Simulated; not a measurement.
Program: an electronic-structure code.

input.yaml

```yaml
crystal:
  periodic: [false, false, false]
  atoms:
    - { symbol: B, position_ang: [-0.207812, 0.539123, 0.199781] }
    - { symbol: Cl, position_ang: [-0.271062, 0.526175, 1.955593] }
    - { symbol: H, position_ang: [0.861229, 0.823561, -0.283226] }
    - { symbol: C, position_ang: [-1.456461, 0.214728, -0.665378] }
    - { symbol: H, position_ang: [-2.351314, -0.074611, -0.098672] }
    - { symbol: H, position_ang: [-1.692248, 1.099435, -1.284522] }
    - { symbol: H, position_ang: [-1.204864, -0.580949, -1.388395] }
    - { symbol: H, position_ang: [0.52781, -2.81869, 0.315922] }
    - { symbol: H, position_ang: [0.437922, -2.399372, 0.944498] }
basis:
  gaussian: { orbitals: def2-SVP }
hamiltonian:
  xc: pbe0
  dispersion: d4
neb:
  order_check: false
  images: 7
  f_tol: 0.05
  max_iterations: 8
  initial_path: linear
  final_atoms:
    - { symbol: B, position_ang: [0.00248111, -0.4099759, -0.41270403] }
    - { symbol: Cl, position_ang: [-0.07013462, -0.20804542, 2.23335341] }
    - { symbol: H, position_ang: [0.95141258, 0.33918995, -0.49302901] }
    - { symbol: C, position_ang: [-1.43432688, 0.07494281, -0.79133319] }
    - { symbol: H, position_ang: [-2.25251757, -0.54932497, -0.40365471] }
    - { symbol: H, position_ang: [-1.63528908, 1.13398358, -0.57124205] }
    - { symbol: H, position_ang: [-1.46487153, -0.02036462, -1.89688463] }
    - { symbol: H, position_ang: [0.23651988, -1.59683303, -0.29744225] }
    - { symbol: H, position_ang: [0.30992612, -1.4341724, 2.32853746] }
  optimiser: bfgs
```

Run as:

```bash
$ dft run input.yaml --threads 1 --pin off --max-ram 2048MiB --backend cpu --events-out ev --progress --plain --runs-dir out
```

Q: What happens when this is run?

A: The input was rejected before any iteration.

```
Error: YAML parse error: error: line 34 column 14: unknown variant `bfgs`, expected one of quadratic_models, fire, lbfgs
  --> <input>:34:14
   |
32 |     - { symbol: H, position_ang: [0.23651988, -1.59683303, -0.29744225] }
33 |     - { symbol: H, position_ang: [0.30992612, -1.4341724, 2.32853746] }
34 |   optimiser: bfgs
   |              ^ unknown variant `bfgs`, expected one of quadratic_models, fire, lbfgs
```

Run time: the PBE0-D4/def2-SVP path search behind this (9 atoms in its input) lasted 0.02 s of wall time on one thread of Arm Neoverse V1. The host was shared, so the time is rough. The program was a development build.
